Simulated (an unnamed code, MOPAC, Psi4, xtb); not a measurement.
H2O (SMILES O) and CH4O (SMILES CO) are pulled apart as rigid monomers along the line of their centres of mass, from the B3LYP-D3(BJ)/def2-TZVP minimum. Starting geometry (charge 0, multiplicity 1):
```xyz
9

O      0.145    -0.008    -0.153
H     -0.323    -0.706    -0.624
H     -0.146     0.819    -0.552
C      0.650    -0.251     3.439
O     -0.517    -0.062     2.660
H      1.152    -1.200     3.214
H      0.346    -0.266     4.486
H      1.375     0.562     3.306
H     -0.263    -0.048     1.725
```

Interaction energies with rigid monomers; basis-set methods are counterpoise corrected unless marked otherwise.

Correlated levels freeze the cores. The state reached by PM3 isn't checked.

The values were computed with the unnamed code with Gaussian orbitals; MOPAC for PM3 (differences of heats of formation); Psi4 for SAPT; xtb for the GFN methods. Each number belongs to the level named beside it.

| O1···H9 (Å) | GFN-FF (meV) | PM3 (meV) | GFN2-xTB (meV) | r2SCAN/def2-TZVPPD (meV) | SAPT0/jun-cc-pV(D+d)Z (meV) |
|---|---|---|---|---|---|
| 1.73 | -171.1 | -128.9 | -182.5 | -199.0 | -189.6 |
| 1.92 | (withheld) | -124.0 | -204.1 | -224.5 | -223.4 |
| 2.20 | -214.7 | -67.0 | -174.1 | -196.1 | -206.3 |
| 2.68 | -129.9 | -58.8 | -114.7 | -124.1 | -139.3 |
| 3.44 | -54.7 | -30.0 | (withheld) | -57.2 | -69.7 |

Fill in the missing entries.


- 3.44, GFN2-xTB (meV): -62.3
- 1.92, GFN-FF (meV): -231.5
